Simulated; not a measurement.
The gradient vanishes at this geometry of [formaldehyde]+ (point group C2v).

```xyz
4

C     -0.0314     0.0082    -0.0004
O      1.1239    -0.2909     0.0128
H     -0.7894    -0.8004    -0.0674
H     -0.3031     1.0833     0.0550
```
Charge +1, spin multiplicity 2.

### Question
A frequency calculation with frozen-core MP2/def2-TZVP, unrestricted follows. What does it show?

### Answer
Minimum. Modes (cm⁻¹): 858, 1115, 1300, 1634, 2860, 3006. At this point <S²> of the reference = 0.78.
